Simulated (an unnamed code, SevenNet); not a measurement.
How the equilibrium lattice constant a of C (R-3m, No. 166, 4 atoms in the cell; start mp-569304; another form than the element's usual one) moves with the method

No measured value is used here.

| level (code) | value (Å) |
|---|---|
| SevenNet-0 | 2.468 |
| LDA (unnamed code) | 2.445 |
| PBE (unnamed code) | 2.467 |
| PBE-D3(BJ) (unnamed code) | 2.465 |
| PBE-D4 (unnamed code) | 2.460 |
| r²SCAN (unnamed code) | 2.456 |
| r²SCAN-D4 (unnamed code) | 2.453 |
| r²SCAN+rVV10 (unnamed code) | 2.455 |

The crystal is a stack of flat graphite-like layers, and a is the in-plane constant. The cells differ along the stacking: SevenNet-0, LDA, PBE and r²SCAN ended with pairs of layers far apart (hexagonal c of 30 to 35 Å), the levels with a dispersion term with closely stacked layers (c near 21 Å). The energy is almost flat along c for widely spaced layers, so those four cells need not be minima in c. SevenNet-0, LDA, PBE, PBE-D3(BJ), PBE-D4, r²SCAN, r²SCAN-D4, r²SCAN+rVV10: the relaxation could not lower the start's symmetry, so the cell can be a saddle point above a distorted one. K meshes differ between the levels. The unnamed code's density-functional and Hartree–Fock values are scalar-relativistic unless marked +SOC, with PAW data made under PBE.

Machine-learned potentials (SevenNet-0) are trained on DFT data: a solid inside that data is no test of them.

A start named mp-… is a Materials Project structure, which need not be a measured phase.

The unnamed code is a quantum-chemistry and plane-wave program.
